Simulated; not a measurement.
Breaking the Cl1–H2 bond in HCl (multiplicity 1 held). Energies count from the point at 1.282 Å.


Signs of static correlation in cc-pV(D+d)Z, with CASSCF(8,5), from runs.

```
R (Å)  T1 of restricted CCSD  ⟨S²⟩ of UHF  largest double amplitude of restricted CCSD  weight of the CASSCF reference in MRCISD  CASSCF natural occupations
-----  ---------------------  -----------  -------------------------------------------  ----------------------------------------  --------------------------
1.026                  0.005        0.000                                        0.044                                     0.948    2.00 2.00 2.00 1.99 0.01
1.154                  0.005        0.000                                        0.047                                     0.947    2.00 2.00 2.00 1.98 0.02
1.282                  0.005        0.000                                        0.048                                     0.946    2.00 2.00 2.00 1.98 0.02
1.410                  0.006        0.000                                        0.073                                     0.946    2.00 2.00 2.00 1.97 0.04
1.538                  0.007        0.000                                        0.103                                     0.946    2.00 2.00 2.00 1.95 0.05
1.731                  0.010        0.024                                          ___                                     0.946    2.00 2.00 2.00 1.91 0.09
1.923                  0.015        0.489                                        0.221                                     0.947    2.00 2.00 2.00 1.85 0.16
2.244                    ___        0.821                                        0.348                                     0.948    2.00 2.00 2.00 1.69 0.31
2.564                  0.041        0.938                                        0.489                                     0.948    2.00 2.00 2.00 1.49 0.51
2.949                  0.057        0.986                                        0.648                                     0.948    2.00 2.00 2.00 1.29 0.71
3.461                  0.072        1.002                                        0.799                                     0.948    2.00 2.00 2.00 1.13 0.87
4.102                  0.080        1.006                                        0.894                                     0.948    2.00 2.00 2.00 1.05 0.95
5.128                  0.082        1.006                                        0.942                                     0.948    2.00 2.00 2.00 1.01 0.99
```

Question: Complete the blanks.

Answer: 
- 1.731, largest double amplitude of restricted CCSD: 0.157
- 2.244, T1 of restricted CCSD: 0.026

Doubts at one or more of the structures used: a restricted determinant that unrestricted orbitals would lower (R-CCSD(T)/cc-pV(D+d)Z); other coupled-cluster roots lie near (R-CCSD(T)/cc-pV(D+d)Z); T1 above 0.05 (R-CCSD(T)/cc-pV(D+d)Z, U-CCSD(T)/cc-pV(D+d)Z); a spin-contaminated determinant (U-CCSD(T)/cc-pV(D+d)Z).
